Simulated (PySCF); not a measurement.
Constitutional and geometric isomers with formula C3H6O. Isolated molecules, 0 K electronic values unless said otherwise. One relaxed conformer stands for each flexible species; it need not be the lowest. Strings in code marks are SMILES. All members: neutral, multiplicity 1. Level: M06-2X/def2-TZVP // B3LYP-D3(BJ)/def2-TZVP (PySCF). Delta-SCF ions had no search for a lower state.  The removal energy is E(N − 1 electrons) − E(N electrons) at the parent's geometry; ε(HOMO) is measured against the vacuum level.

```tsv
species	−ε(HOMO) (eV)	vertical ionisation energy (Delta-SCF) (eV)
`C/C=C/O` (C–C–O–H torsion 180°)	7.59	8.79
`C/C=C\O` (C–C–O–H torsion 0°)	7.73	8.95
`C=COC` (C–C–O–C torsion 0°)	8.00	withheld
`OC1CC1` (H–O–C–C torsion 37°)	8.55	9.74
`C1COC1`	8.77	9.82
`CC(C)=O`	8.86	9.79
`C[C@@H]1CO1`	9.50	10.42
```

Fit vertical ionisation energy (Delta-SCF) = a + b·x to the 6 complete rows by least squares, with x = −ε(HOMO) in eV. Give a, b and the rms residual, and predict the withheld value.

Means of the 6 rows: x̄ = 8.5, ȳ = 9.585 eV. Σ(x − x̄)² = 2.626 and Σ(x − x̄)(y − ȳ) = 2.1924, so b = 0.835 and a = ȳ − b·x̄ = 2.488 eV. The rms residual is 0.062 eV. At x = 8 the line gives 9.17 eV. The run for `C=COC` (C–C–O–C torsion 0°) gave 9.16 eV, so the line is off by 0.01 eV, within twice the rms residual.

Codes: PySCF.
